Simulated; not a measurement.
# Scan of the H5–S1–C2–C3 dihedral angle

C2H3NS (SMILES SC1=CN1), closed shell, at its PBE0-D4/def2-TZVP minimum:

S1  (-0.785, 1.790, -0.182)
C2  (-0.048, 0.265, -0.048)
C3  (0.151, -0.990, -0.177)
N4  (1.303, -0.175, 0.377)
H5  (-1.900, 1.354, -0.795)
H6  (-0.010, -1.974, -0.572)
H7  (1.288, -0.270, 1.397)
(Å)

The dihedral angle H5–S1–C2–C3 (4.6° at the minimum) is set to the values below, with the rest relaxed at PBE0-D4/def2-TZVP at each step (the four atoms are held in place, so their three bonds and two angles keep the values of the minimum). Each method's energies count from its own value at the PBE0-D4 minimum structure. Basis: def2-TZVPP; cores frozen in the correlated methods. B3LYP uses VWN-RPA correlation.

```csv
dihedral angle (°),CCSD(T) (meV),MP2 (meV),r2SCAN-D4 (meV),HF (meV)
-166.9,-10,-10,-16,1
-136.9,2,4,1,10
-106.9,57,63,67,65
-76.9,129,140,159,138
-46.9,64,68,73,81
-16.9,11,12,12,15
13.1,2,2,3,2
43.1,35,36,40,41
73.1,102,106,113,123
103.1,111,121,149,119
133.1,50,54,66,62
163.1,12,12,13,23
```

Largest difference from the CCSD(T) curve over the scan: PBE-D4 32; PBE0-D4 30; B3LYP-D4 25; wB97M-V 13 meV. Each curve counts from its own value at the minimum.

T1 diagnostic: at most 0.013. The restricted Hartree–Fock reference is unstable towards an unrestricted one here.

For scale, one of the runs: CCSD(T)/def2-TZVPP, 177 basis functions (an equivalent command: `dft run in.yaml --threads 2`). Hardware: 2 CPU threads, shared host. Wall time 24 s; peak host memory 1.6 GiB.
